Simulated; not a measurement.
A nudged elastic band was laid between two geometries of H2 + HO2 (5 atoms, charge 0, multiplicity 2).

Computed with an electronic-structure code, UKS r2SCAN-D4/def2-SVP.

```json
{
 "movable images": "5",
 "climbing image": "yes",
 "spring": "5.0 eV/Å²",
 "optimiser": "quadratic models (default)",
 "start path": "through a guess of the saddle point",
 "force threshold": "0.05 eV/Å",
 "iteration limit": "60",
 "end points": "relaxed"
}
```

Initial state:

```xyz
5
Properties=species:S:1:pos:R:3
H 0.007 -1.298 1.163
H 0.278 -1.721 1.733
O -0.723 0.236 -0.751
O 0.295 1.073 -0.707
H 0.142 1.711 -1.438
```

Final state:

```xyz
5
Properties=species:S:1:pos:R:3
H -0.103 -0.948 0.771
H 0.541 -0.882 1.175
O -1.032 0.247 -0.978
O 0.041 0.995 -0.854
H 0.552 0.588 -0.114
```

Q: Which bonds break or form, and what moves?

A: No bond is made or broken.

Q: What energy profile does the band end with?

A: The run converged. The highest image is number 1 of 0 to 6, 0.5 kcal/mol above the first end and 1.9 kcal/mol above the last; the last end lies 1.4 kcal/mol below the first. A vibrational analysis at the climbing image gives one clearly imaginary mode, 148i cm⁻¹: a first-order saddle point.

| image | path coordinate (Å) | energy (kcal/mol) |
| --- | --- | --- |
| 0 | 0.00 | 0.0 |
| 1 | 0.96 | 0.5 |
| 2 | 1.34 | 0.2 |
| 3 | 1.72 | -0.2 |
| 4 | 2.10 | -0.5 |
| 5 | 2.48 | -1.0 |
| 6 | 2.86 | -1.4 |

Q: What is the geometry of the highest image?

A: 
```xyz
5
Properties=species:S:1:pos:R:3
H 0.029 -1.211 1.084
H 0.458 -1.623 1.555
O -0.942 0.298 -0.786
O -0.148 1.336 -0.617
H 0.602 1.200 -1.236
```

Q: What are the harmonic wavenumbers there?

A: 148i, 44, 145, 226, 244, 1172, 1447, 3557, 4382 cm⁻¹.

The band took 25 iterations and roughly 4 core-minutes.

Time of the run: 7.2 min on 1 CPU thread of a shared host.
